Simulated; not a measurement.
The input, for the program:

```yaml
crystal:
  periodic: [false, false, false]
  atoms:
    - {symbol: Cl, position_ang: [0.000000, -0.182593, 1.317915]}
    - {symbol: Si, position_ang: [0.000000, 0.559430, -0.589798]}
    - {symbol: O, position_ang: [0.000000, -0.577421, -1.885025]}
basis:
  gaussian: {orbitals: cc-pVDZ}
magnetization: {spin_polarized: false, initial_magnetization: 3}
correlation: {method: bccd_t, electrons: outside_noble_gas}
accuracy: high
output: {forces: true}
```

```sh
$ dft run in.yaml --threads 1 --pin off --events-out ev --progress --plain --max-ram 2393MiB
```

Question: Roughly how long does this take on 1 thread of Arm Neoverse V1, shared host, and how much host memory?

Answer: 40 s wall and 0.35 GiB.

```
1009 factors; integrals over basis functions are off by at most 3.5e-9 eV
mean field evaluation 1: about -22394.0825 eV, gradient 3.2e1 eV
mean field evaluation 2: about -22394.1213 eV, gradient 3.2e1 eV
mean field evaluation 4: about -22400.0232 eV, gradient 9.2e0 eV
mean field evaluation 8: about -22401.0618 eV, gradient 9.8e-1 eV
mean field evaluation 16: about -22401.0842 eV, gradient 6.7e-5 eV
mean field evaluation 32: about -22401.1726 eV, gradient 4.6e-2 eV
mean field evaluation 64: about -22401.0842 eV, gradient 6.6e-6 eV
mean field evaluation 96: about -22397.2847 eV, gradient 2.4e-6 eV
mean field evaluation 128: about -22401.0764 eV, gradient 4.1e-1 eV
mean field evaluation 160: about -22401.1686 eV, gradient 8.0e-1 eV
...
mean field -22401.17296110 eV, -823.2279222600 hartree, gradient 2.1e-8 eV, S^2 3.750000; 13 other end points of the search recorded, 0 dependent functions left out
...
determinant -22401.17296110 eV, -823.2279222600 hartree, with singles and doubles -22411.02097117 eV, -823.5898299550 hartree
determinant -22401.08415440 eV, -823.2246586740 hartree, with singles and doubles -22410.92206272 eV, -823.5861951365 hartree
determinant -22397.28466314 eV, -823.0850299454 hartree, with singles and doubles -22407.65630567 eV, -823.4661807786 hartree
determinant -22396.82183556 eV, -823.0680213457 hartree, with singles and doubles -22407.23329367 eV, -823.4506353742 hartree
determinant -22401.17296110 eV, -823.2279222600 hartree, with singles and doubles -22411.02469179 eV, -823.5899666851 hartree
determinant -22401.08415440 eV, -823.2246586740 hartree, with singles and doubles -22410.92599868 eV, -823.5863397802 hartree
11 core orbitals not correlated: weight in the atoms' cores, before any rotation towards them, 1.000 or more for the frozen orbitals, at most 0.000 for the correlated occupied ones
reference -22401.17296110 eV, -823.2279222600 hartree; 10, 7 occupied and 29, 32 virtual orbitals, 1009 factors
second order -8.89716226 eV of doubles, -0.11007763 eV of singles
...
cycle  15  -9.83266390 eV  change    7.9e-8 eV  update   1.8e-7
cycle  16  -9.83266395 eV  change   -5.2e-8 eV  update   8.2e-8
cycle  17  -9.83266398 eV  change   -3.4e-8 eV  update   4.2e-8
cycle  18  -9.83266398 eV  change    3.8e-9 eV  update   2.5e-8
cycle  19  -9.83266366 eV  change    3.2e-7 eV  update   7.3e-8
cycle  20  -9.83266366 eV  change    2.8e-9 eV  update   2.2e-8
cycle  21  -9.83266366 eV  change    4.6e-9 eV  update   8.1e-9
cycle  22  -9.83266366 eV  change  -9.6e-10 eV  update   4.4e-9
cycle  23  -9.83266366 eV  change   -1.1e-9 eV  update   2.3e-9
cycle  24  -9.83266366 eV  change  -8.9e-11 eV  update   1.1e-9
perturbative correction -0.25391001 eV, -0.0093310208 hartree
the calculation of the forces begins
Total energy: -22411.25953477 eV, -823.5985970054 hartree
Atom 0 at     0.000000    -0.182593     1.317915 Å, force     0.000000    -0.287811     0.843896 eV/Å
Atom 1 at     0.000000     0.559430    -0.589798 Å, force    -0.000000     1.157828     0.215170 eV/Å
Atom 2 at     0.000000    -0.577421    -1.885025 Å, force     0.000000    -0.870018    -1.059066 eV/Å
Dipole moment:     0.000000     0.205662    -0.008921 e Å
```

Forces (eV/Å):
```
Cl   0.000 -0.288  0.844
Si   0.000  1.158  0.215
O    0.000 -0.870 -1.059
```
